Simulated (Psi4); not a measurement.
# C2HF (fluoroacetylene) at DLPNO-MP2/6-31G(d) (density fitting, density fitting for correlation, spherical functions, pno convergence loose, sweep point 1)

What is the energy change on altering one bond length of C2HF (fluoroacetylene) at DLPNO-MP2/6-31G* (density fitting, density fitting for correlation, spherical functions, pno convergence loose, sweep point 1)? 

The calculation is run with Psi4 1.11.

## (1) The structure to begin with

C2HF has 4 atoms, charge 0, and is taken as a singlet. As SMILES, `C#CF`. Geometry: relaxed at PBE0-D4/def2-TZVP.

Bond lengths: C1–C2 1.192 Å, C2–F3 1.270 Å, C1–H4 1.063 Å. Angles: C1–C2–F3 180.0°, C2–C1–H4 180.0°.

## (2) A single-point energy at DLPNO-MP2/6-31G(d) (density fitting, density fitting for correlation, spherical functions, pno convergence loose, sweep point 1)

File calc.dat:

```
memory 1.6 GB

molecule mol {
  0 1
  C     -0.361030     0.453110    -0.290220
  C      0.303270    -0.380840     0.243810
  F      1.010600    -1.269010     0.812300
  H     -0.952830     1.196740    -0.765890
  symmetry c1
}

set {
  basis           6-31G*
  puream          true
  scf_type        df
  num_frozen_docc 3
  pno_convergence loose
}

e, wfn = energy('dlpno-mp2', return_wfn=True)
print_variables()
```

Command:

```bash
$ psi4 -i calc.dat -o calc.out -n 1
```

calc.out:

```text
[...]
  Running in c1 symmetry.
[...]
  Nuclear repulsion =   55.832094169203366
[...]
  Multiplicity = 1
[...]
  Nalpha       = 11
  Nbeta        = 11
[...]
    Number of basis functions: 44
[...]
   @DF-RHF iter   1:  -175.59127128016533   -6.33057e-01   7.30478e-03 ADIIS/DIIS
[...]
    Orbital Energies [Eh]
    ---------------------
    Doubly Occupied:
       1A    -26.379837     2A    -11.338349     3A    -11.244108
       4A     -1.703066     5A     -1.044995     6A     -0.854113
       7A     -0.752561     8A     -0.752561     9A     -0.714446
      10A     -0.408875    11A     -0.408875
[...]
  @DF-RHF Final Energy:  -175.64099078525837
   => Energetics <=
    Nuclear Repulsion Energy =             55.8320941692033657
    One-Electron Energy =                -351.7426002484047558
    Two-Electron Energy =                 120.2695152939430443
    Total Energy =                       -175.6409907852583672
[...]
 Multipole Moments:
 ------------------------------------------------------------------------------------
     Multipole            Electronic (a.u.)      Nuclear  (a.u.)        Total (a.u.)
 ------------------------------------------------------------------------------------
 L = 1.  Multiply by 2.5417464519 to convert [e a0] to [Debye]
 Dipole X            :          1.6609403           -1.8442565           -0.1833162
 Dipole Y            :         -2.0856372            2.3160865            0.2304492
 Dipole Z            :          1.3350807           -1.4823992           -0.1473185
 Magnitude           :                                                    0.3292634
[...]
  @LMP2 iter   5:  -0.412434554214 -5.353e-08  6.272e-07
[...]
```

Run time: 2.6 s. Hardware: 1 thread of Intel Xeon at 2.70GHz, shared host; peak memory 0.2 GiB.

## (3) The distorted shape at the same level

File job.dat:

```
memory 1.6 GB

molecule mol {
  0 1
  C     -0.892457     1.120253    -0.717433
  C      0.303270    -0.380840     0.243810
  F      1.010600    -1.269010     0.812300
  H     -1.484257     1.863883    -1.193103
  symmetry c1
}

set basis 6-31G*
set puream true
set scf_type df
set num_frozen_docc 3
set pno_convergence loose

result, w = energy('dlpno-mp2', return_wfn=True)
```

Command:

```bash
$ psi4 -i job.dat -o job.out -n 1
```

job.out:

```text
[...]
  Running in c1 symmetry.
[...]
  Nuclear repulsion =   44.784859229140999
[...]
  Multiplicity = 1
[...]
  Nalpha       = 11
  Nbeta        = 11
[...]
    Number of basis functions: 44
[...]
   @DF-RHF iter   1:  -174.72584861002699   -6.53157e-01   1.67528e-02 ADIIS/DIIS
[...]
    Orbital Energies [Eh]
    ---------------------
    Doubly Occupied:
       1A    -26.449865     2A    -11.503016     3A    -11.352347
       4A     -1.770842     5A     -0.966598     6A     -0.834937
       7A     -0.802224     8A     -0.802224     9A     -0.627605
      10A     -0.277856    11A     -0.277856
[...]
  @DF-RHF Final Energy:  -175.10074795745646
   => Energetics <=
    Nuclear Repulsion Energy =             44.7848592291409986
    One-Electron Energy =                -328.4404748774452401
    Two-Electron Energy =                 108.5548676908478001
    Total Energy =                       -175.1007479574564627
[...]
 Multipole Moments:
 ------------------------------------------------------------------------------------
     Multipole            Electronic (a.u.)      Nuclear  (a.u.)        Total (a.u.)
 ------------------------------------------------------------------------------------
 L = 1.  Multiply by 2.5417464519 to convert [e a0] to [Debye]
 Dipole X            :          2.5107810           -2.3433775            0.1674036
 Dipole Y            :         -3.1526765            2.9426731           -0.2100034
 Dipole Z            :          2.0182006           -1.8836414            0.1345592
 Magnitude           :                                                    0.3003856
[...]
  @LMP2 iter   5:  -0.570350234206 -3.573e-08  9.580e-07
[...]
```

Wall time 2.6 s (1 thread of Intel Xeon at 2.70GHz, shared host); peak memory 0.2 GiB.

## (4) Results

At DLPNO-MP2/6-31G* (density fitting, density fitting for correlation, spherical functions, pno convergence loose, sweep point 1), 3 core orbitals frozen:

| quantity | value |
| --- | --- |
| first shape: total energy | -176.05345 Eh |
| first shape: HOMO energy (Hartree–Fock orbitals) | -11.13 eV |
| first shape: LUMO energy (Hartree–Fock orbitals) | 6.69 eV |
| first shape: HOMO–LUMO gap (Hartree–Fock orbitals) | 17.81 eV |
| first shape: correlation energy (3 core orbitals frozen) | -412.5 mEh |
| distorted shape: total energy | -175.67111 Eh |
| distorted shape: HOMO energy (Hartree–Fock orbitals) | -7.56 eV |
| distorted shape: LUMO energy (Hartree–Fock orbitals) | -0.71 eV |
| distorted shape: HOMO–LUMO gap (Hartree–Fock orbitals) | 6.85 eV |
| distorted shape: correlation energy (3 core orbitals frozen) | -570.4 mEh |
| energy change with the C1–C2 bond stretched from 1.192 to 2.146 Å | 10.404 eV |

**Reading.** With the C1–C2 bond stretched from 1.192 to 2.146 Å the energy rises by 10.40 eV (240 kcal/mol). The first shape isn't relaxed at this level, so the change isn't measured from a minimum. A restricted reference can't describe the breaking bond well at this length.
